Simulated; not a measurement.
Wurtzite AgI, treated with r²SCAN (PAW).

Numerical settings: plane-wave cutoff 560 eV, 12×12×6 k mesh (along the axes of the cell as run), Fermi–Dirac smearing 0.01 eV, no spin polarisation, scalar-relativistic PAW data made under PBE.

Energies at three volumes about the minimum:

| V (Å³/atom) | E − E_lowest (meV/atom) |
|---|---|
| 34.861 | 1.35 |
| 35.572 | 0.00 |
| 36.283 | 1.22 |

Task: Fit a parabola by hand: where is the minimum, and what is the bulk modulus?

Result: Slopes: (0.00 − 1.35)/(35.572 − 34.861) = -1.899 and (1.22 − 0.00)/(36.283 − 35.572) = 1.716 meV/Å³. Curvature E″ = 2 × (1.716 − (-1.899))/(36.283 − 34.861) = 5.084 meV/Å⁶. From the middle of the first interval, the slope vanishes at V0 = 35.2165 − (-1.899)/5.084 = 35.590 Å³/atom. B = V0 E″ = 35.590 × 5.084 meV/Å³ × 0.1602 GPa per meV/Å³ = 29.0 GPa. The full Birch–Murnaghan fit to all volumes gives V0 = 35.575 Å³/atom and B0 = 29.0 GPa.

Shape and atoms are relaxed at each volume.
